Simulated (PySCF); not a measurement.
Species: C5H7F.
SMILES with atom numbers: `[F:1][C@@H:2]1[CH2:3][C@@H:4]2[CH2:5][C@H:6]12` (hydrogens: H7 on C2; H8, H9 on C3; H10 on C4; H11, H12 on C5; H13 on C6)

Method: PBE0-D3(BJ)/def2-SVP geometry optimisation, gas phase (PySCF 2.14.0); density fitting, grid level 1; the optimiser is geomeTRIC in internal coordinates, started from a GFN2-xTB structure with every atom displaced at random (about 0.01 Å).

Step 0: E = -7999.7993 eV
```
atom  x, y, z in Å  |  force x, y, z in eV/Å
F1      0.9879    1.7647   -0.7648   -0.086   0.506  -0.474
C2      0.8865    0.7991    0.1869    0.140   0.092   0.125
C3      0.9873   -0.6415   -0.3465    1.620   0.001   1.304
C4     -0.3493   -0.9186    0.2211   -1.921  -0.296   0.240
C5     -1.3589    0.0018   -0.4325    0.976  -0.410   1.440
C6     -0.5077    0.5115    0.7041    0.103   0.063  -0.485
H7      1.6310    1.0664    0.9590   -0.179  -0.312   0.126
H8      1.8250   -1.1963    0.1279   -0.302   0.128  -0.150
H9      1.0907   -0.7127   -1.4012    0.099  -0.123  -1.466
H10    -0.6710   -1.8357    0.7284    0.099   0.100  -0.050
H11    -1.1779    0.3637   -1.4144    0.219   0.409  -1.171
H12    -2.3943   -0.1396   -0.1847   -0.630  -0.206   0.201
H13    -0.9433    0.9205    1.6065   -0.138   0.049   0.360
```

Question: Estimate the geometry and energy of step 1. (The exact step hangs on the optimiser's Hessian estimate; all steps are aligned on step 0, rigid shifts and turns removed.)

Answer: E = -7999.9229 eV, largest force 0.389 eV/Å
```
atom  x, y, z in Å  |  force x, y, z in eV/Å
F1      0.9979    1.7995   -0.7717    0.011  -0.097   0.110
C2      0.8919    0.8095    0.1768   -0.031   0.040   0.009
C3      1.0168   -0.6376   -0.3432   -0.216  -0.028  -0.322
C4     -0.3789   -0.9197    0.2157    0.223   0.069  -0.085
C5     -1.3602    0.0042   -0.4192   -0.061   0.007  -0.209
C6     -0.5032    0.5261    0.6884   -0.027   0.073   0.060
H7      1.6050    1.0302    0.9873    0.007   0.047  -0.026
H8      1.8213   -1.2002    0.1408    0.116  -0.049   0.073
H9      1.1240   -0.7279   -1.4426   -0.031   0.014   0.214
H10    -0.6690   -1.8271    0.7461   -0.056  -0.029   0.034
H11    -1.1953    0.3615   -1.4473   -0.048  -0.068   0.156
H12    -2.4114   -0.1537   -0.1555    0.086   0.018  -0.007
H13    -0.9331    0.9182    1.6139    0.027   0.002  -0.008
```

The energy changes by -0.1236 eV. The first-order estimate −F·Δx gives -0.2933 eV and the mean of the old and new forces, exact on a quadratic surface, -0.1277 eV. The step makes an angle of 52° with the force vector and moves no atom by more than 0.055 Å.

The cost below is that of the whole optimisation. Time: 47 s of wall time; peak memory 0.51 GiB. Hardware: Arm Neoverse V2, one thread, no GPU, on a shared host.
